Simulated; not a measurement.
System: 1T (CdI2-type) CdI₂. Method: PBE-D4 (PAW).

Rigid layers of the crystal as relaxed at this level are moved apart or together:

```json
[
 {"run": "1", "k mesh": "12×12×6", "layer repeat (Å)": "6.54", "energy against free layers (meV/Å²)": "-12.53", "gap on the mesh (eV)": "2.111"},
 {"run": "2", "k mesh": "12×12×6", "layer repeat (Å)": "6.69", "energy against free layers (meV/Å²)": "-13.46", "gap on the mesh (eV)": "2.244"},
 {"run": "3", "k mesh": "12×12×6", "layer repeat (Å)": "6.84", "energy against free layers (meV/Å²)": "-13.66", "gap on the mesh (eV)": "2.317"},
 {"run": "4", "k mesh": "12×12×6", "layer repeat (Å)": "7.04", "energy against free layers (meV/Å²)": "-13.18", "gap on the mesh (eV)": "2.342"},
 {"run": "5", "k mesh": "12×12×6", "layer repeat (Å)": "7.34", "energy against free layers (meV/Å²)": "-11.63", "gap on the mesh (eV)": "2.360"},
 {"run": "6", "k mesh": "12×12×6", "layer repeat (Å)": "7.84", "energy against free layers (meV/Å²)": "-8.55", "gap on the mesh (eV)": "2.395"},
 {"run": "7", "k mesh": "12×12×4", "layer repeat (Å)": "8.84", "energy against free layers (meV/Å²)": "-4.15", "gap on the mesh (eV)": "2.439"},
 {"run": "8", "k mesh": "12×12×4", "layer repeat (Å)": "10.84", "energy against free layers (meV/Å²)": "-1.14", "gap on the mesh (eV)": "2.461"}
]
```

The lowest energy of these points lies at a layer repeat of 6.84 Å.

Spin–orbit coupling is not included.
